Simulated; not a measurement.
## A barrier at the coupled-cluster level

Start structure (Si2PH9, closed shell), relaxed at PBE0-D4/def2-TZVP:

| atom | x (Å) | y (Å) | z (Å) |
| --- | --- | --- | --- |
| Si1 | -0.2149 | -1.2207 | -1.3272 |
| H2 | 1.0120 | -0.5115 | -1.7762 |
| H3 | -0.2372 | -2.5668 | -1.9659 |
| H4 | -1.4147 | -0.4662 | -1.7715 |
| Si5 | -0.2103 | -1.5084 | 0.9944 |
| H6 | 1.4464 | 2.1475 | 0.5252 |
| P7 | 0.1510 | 2.3739 | -0.0081 |
| H8 | -0.1701 | -0.2085 | 1.7174 |
| H9 | -1.4345 | -2.2402 | 1.4189 |
| H10 | 0.9787 | -2.3046 | 1.4041 |
| H11 | -0.3732 | 2.8180 | 1.2334 |
| H12 | 0.4668 | 3.6875 | -0.4446 |

The step: Si₂H₆ ([SiH3][SiH3]) + PH₃ → Si₂PH₇ ([SiH3][SiH2][PH2]) + H₂; bonds formed: Si1–P7, H2–H6; bonds broken: Si1–H2, H6–P7. Program: an electronic-structure code. Basis: def2-TZVPP and def2-QZVPP. Cores are frozen in the correlated methods. Extrapolation: Hartree–Fock as exp(−7.88 √X), correlation as X^−2.97. Energies below are by CCSD(T) at an estimated basis limit (MP2 extrapolated from triple and quadruple zeta, plus CCSD(T) − MP2 in triple zeta).

(1) What are the electronic barrier and the energy of the step, from the start structure to the end structure? (To be estimated.)

The T1 diagnostic stays at or below 0.017.

## Answers

(1) The calculation gives: Barrier 253.5 kJ/mol; step energy 1.6 kJ/mol (uphill); reverse barrier, their difference, 252.0 kJ/mol. Barrier and step energy count from the start structure, the reverse barrier from the end structure.

The saddle point: One imaginary mode of 1372i cm⁻¹.
```
  pair  start (Å)  saddle (Å)  end (Å)
Si1–P7       3.85        2.30     2.26
 H2–H6       3.54        1.32     0.75
Si1–H2       1.49        1.89     4.50
 H6–P7       1.42        1.50     3.41
```

Zero-point energy (harmonic, PBE0-D4): ZPE is 193.6 kJ/mol at the start and 190.4 kJ/mol at the saddle, so the barrier goes from 253.5 to 250.4 kJ/mol.

Labels in which every atom is bracketed show which atoms are joined, not bond orders.

For scale, one of the runs: CCSD(T)/def2-TZVPP, 252 basis functions, launched by `dft run in.yaml --threads 4 --pin off --events-out ev --progress --plain --max-ram 9574MiB`. Time: 51 s of wall clock on 4 CPU threads of an Intel Xeon Platinum 8259CL; the host was shared. Peak host memory: 4.8 GiB.
